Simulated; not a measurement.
Molecular dynamics of C2H3NO2

Input file:

```yaml
crystal:
  periodic: [false, false, false]
  atoms:
    - { symbol: C, position_ang: [-0.040195, 0.06878, -2.339914] }
    - { symbol: "N", position_ang: [0.07073, -0.238083, -3.481651] }
    - { symbol: H, position_ang: [-0.143646, 0.354249, -1.253383] }
    - { symbol: O, position_ang: [0.079931, -0.164526, 2.425749] }
    - { symbol: C, position_ang: [0.097713, -0.245789, 1.04015] }
    - { symbol: O, position_ang: [-0.263675, 0.694414, 0.292568] }
    - { symbol: H, position_ang: [-0.27411, 0.780036, 2.594571] }
    - { symbol: H, position_ang: [0.473253, -1.249081, 0.722009] }
basis:
  gaussian: { orbitals: STO-3G }
hamiltonian:
  xc: pbe0
md:
  timestep: 1.0
  n_steps: 500
  ensemble: nve
  temperature: 300.0
  initial_velocities: maxwell_boltzmann
  seed: 388424
scf:
  lower_state_search: "off"
```

Command:

```bash
$ dft run input.yaml --threads 1 --pin off --max-ram 2048MiB --backend cpu --events-out ev --progress --plain --runs-dir out
```

It starts from a relaxed structure.

Output, in part (step lines, the closing report, with atoms numbered from 0):

```
md step     0: t =     0.00 fs  T =   300.0 K  F+E_penalty+E_count = -7594.98930107 eV  E_kin = 0.232668 eV  conserved = -7594.75663307 eV  (14 SCF iters)
md step     1: t =     1.00 fs  T =   283.3 K  F+E_penalty+E_count = -7594.97559778 eV  E_kin = 0.219679 eV  conserved = -7594.75591889 eV  (22 SCF iters)
md step     2: t =     2.00 fs  T =   244.4 K  F+E_penalty+E_count = -7594.94422730 eV  E_kin = 0.189545 eV  conserved = -7594.75468261 eV  (22 SCF iters)
md step     3: t =     3.00 fs  T =   204.9 K  F+E_penalty+E_count = -7594.91314816 eV  E_kin = 0.158916 eV  conserved = -7594.75423197 eV  (22 SCF iters)
md step     4: t =     4.00 fs  T =   174.1 K  F+E_penalty+E_count = -7594.88960511 eV  E_kin = 0.135064 eV  conserved = -7594.75454152 eV  (22 SCF iters)
md step     5: t =     5.00 fs  T =   148.7 K  F+E_penalty+E_count = -7594.86994021 eV  E_kin = 0.115324 eV  conserved = -7594.75461635 eV  (22 SCF iters)
md step     6: t =     6.00 fs  T =   127.4 K  F+E_penalty+E_count = -7594.85309682 eV  E_kin = 0.098821 eV  conserved = -7594.75427558 eV  (22 SCF iters)
md step     7: t =     7.00 fs  T =   115.5 K  F+E_penalty+E_count = -7594.84371193 eV  E_kin = 0.089592 eV  conserved = -7594.75411997 eV  (23 SCF iters)
[... lines left out ...]
md step   497: t =   497.00 fs  T =   154.9 K  F+E_penalty+E_count = -7594.87480409 eV  E_kin = 0.120122 eV  conserved = -7594.75468217 eV  (22 SCF iters)
md step   498: t =   498.00 fs  T =   154.9 K  F+E_penalty+E_count = -7594.87544043 eV  E_kin = 0.120110 eV  conserved = -7594.75533091 eV  (22 SCF iters)
md step   499: t =   499.00 fs  T =   146.2 K  F+E_penalty+E_count = -7594.86869115 eV  E_kin = 0.113365 eV  conserved = -7594.75532601 eV  (22 SCF iters)
md step   500: t =   500.00 fs  T =   129.3 K  F+E_penalty+E_count = -7594.85488797 eV  E_kin = 0.100300 eV  conserved = -7594.75458830 eV  (22 SCF iters)
Total energy: -7594.85490146 eV, -279.1057696513 hartree
Atom 0 at    -0.004234     0.004797    -2.346481 Å, force    -0.244233     1.021184     2.515616 eV/Å
Atom 1 at     0.117330    -0.151436    -3.502806 Å, force     0.232370    -0.525426    -1.988205 eV/Å
Atom 2 at    -0.141271     0.313707    -1.257439 Å, force    -0.173344    -0.522635    -0.314833 eV/Å
Atom 3 at     0.201828    -0.065428     2.402556 Å, force     0.057681    -0.098954     1.271279 eV/Å
Atom 4 at     0.085242    -0.276525     1.056309 Å, force    -0.636617    -0.430987    -0.412696 eV/Å
Atom 5 at    -0.438469     0.594390     0.328174 Å, force     0.150907     0.267087    -1.020114 eV/Å
Atom 6 at    -0.277510     0.832520     2.523440 Å, force     0.281107    -0.030539    -0.017475 eV/Å
Atom 7 at     0.386410    -1.321718     0.779841 Å, force     0.332128     0.320270    -0.033572 eV/Å
Dipole moment:    -0.048845     0.059823     1.048780 e Å
```

The steps, from the saved trajectory:

| time (fs) | T (K) | potential energy less start (eV) | conserved less start (meV/atom) |
| --- | --- | --- | --- |
| 0.0 | 300 | 0.000 | 0.00 |
| 16.0 | 208 | 0.073 | 0.16 |
| 32.0 | 158 | 0.112 | 0.22 |
| 48.0 | 145 | 0.123 | 0.30 |
| 64.0 | 128 | 0.136 | 0.35 |
| 80.0 | 126 | 0.137 | 0.33 |
| 96.0 | 113 | 0.147 | 0.26 |
| 112.0 | 152 | 0.116 | 0.19 |
| 128.0 | 189 | 0.087 | 0.10 |
| 144.0 | 158 | 0.111 | 0.12 |
| 160.0 | 174 | 0.099 | 0.12 |
| 176.0 | 180 | 0.095 | 0.15 |
| 192.0 | 165 | 0.107 | 0.28 |
| 208.0 | 108 | 0.152 | 0.35 |
| 224.0 | 96 | 0.161 | 0.35 |
| 240.0 | 179 | 0.095 | 0.24 |
| 256.0 | 130 | 0.133 | 0.22 |
| 272.0 | 157 | 0.113 | 0.20 |
| 288.0 | 155 | 0.114 | 0.21 |
| 304.0 | 127 | 0.136 | 0.20 |
| 320.0 | 131 | 0.132 | 0.12 |
| 336.0 | 55 | 0.192 | 0.27 |
| 352.0 | 76 | 0.177 | 0.37 |
| 368.0 | 108 | 0.151 | 0.33 |
| 384.0 | 162 | 0.109 | 0.24 |
| 400.0 | 163 | 0.108 | 0.24 |
| 416.0 | 174 | 0.099 | 0.15 |
| 432.0 | 207 | 0.073 | 0.12 |
| 448.0 | 156 | 0.113 | 0.19 |
| 464.0 | 167 | 0.105 | 0.22 |
| 480.0 | 150 | 0.119 | 0.29 |
| 496.0 | 156 | 0.114 | 0.27 |

The run went to its last step. The conserved energy stayed within 0.41 meV per atom of its start (net change 0.26 meV per atom), so the integration is sound. The temperature averaged 0.48 of the 300 K drawn at the start: a run that starts near a minimum puts about half its kinetic energy into the potential. A run of 0.5 ps of so small a system gives no equilibrium averages. Limits of this set-up: minimal basis.

The same pairs are bonded in the first frame and the last. Pairs count as bonded within 1.25 times the sum of covalent radii (0.12 Å more for H–H).

Last frame:

```xyz
8
Properties=species:S:1:pos:R:3
C -0.004 0.005 -2.346
N 0.117 -0.151 -3.503
H -0.141 0.314 -1.257
O 0.202 -0.065 2.403
C 0.085 -0.277 1.056
O -0.439 0.594 0.328
H -0.278 0.833 2.523
H 0.386 -1.322 0.780
```

The run took 4.6 min on 1 CPU thread of a shared host.
